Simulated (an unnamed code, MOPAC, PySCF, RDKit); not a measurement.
Complex: CH4 (SMILES C) (first 5 atoms) with C2H4 (SMILES C=C); geometry from B3LYP-D3(BJ)/def2-TZVP.
(charge 0, multiplicity 1):
```xyz
11

C      0.01115    -0.01387    -0.44917
H      0.57466     0.14077     0.46941
H      0.58797     0.34761    -1.29958
H     -0.19266    -1.07662    -0.57515
H     -0.93059     0.53087    -0.39221
C     -0.52129     0.01904     3.25568
C      0.50442     0.00435     4.09371
H     -0.91166    -0.89048     2.81571
H     -1.01205     0.94192     2.97136
H      0.89533     0.91473     4.53195
H      0.99576    -0.91882     4.37653
```

Counterpoise-corrected where a basis set is named; no monomer relaxation. RDKit's UFF carries no charges.

Frozen-core correlation. Rows in 6-31G* carry no dispersion term and start afresh at each structure (6-31G* with six Cartesian d functions). MP2/6-31G* freezes PySCF's default core. The state reached by PM7 isn't checked; PM7 holds dispersion and hydrogen-bond terms.

Codes used: unnamed code (Gaussian basis) for Hartree–Fock, density functionals and correlated methods; MOPAC for PM7 (differences of heats of formation); PySCF for 6-31G* rows, the dispersion terms; RDKit for the force fields. Each number belongs to the level named beside it.

| level | interaction energy (meV) |
|---|---|
| UFF | -31.4 |
| PM7 | -27.6 |
| HF/aug-cc-pVDZ | 21.2 |
| BLYP-D4/def2-TZVPPD | -17.0 |
| B3LYP/def2-TZVPPD | 14.9 |
| PBE0/def2-TZVPPD | -4.3 |
| BHLYP-D4/def2-TZVPPD | -22.8 |
| B2PLYP-D3(BJ)/def2-TZVPPD | -19.7 |
| MP2/6-31G* | … |

Q: Fill in the missing entries.

A: 
- MP2/6-31G*, interaction energy (meV): 1.2

The unnamed code is a first-principles code.
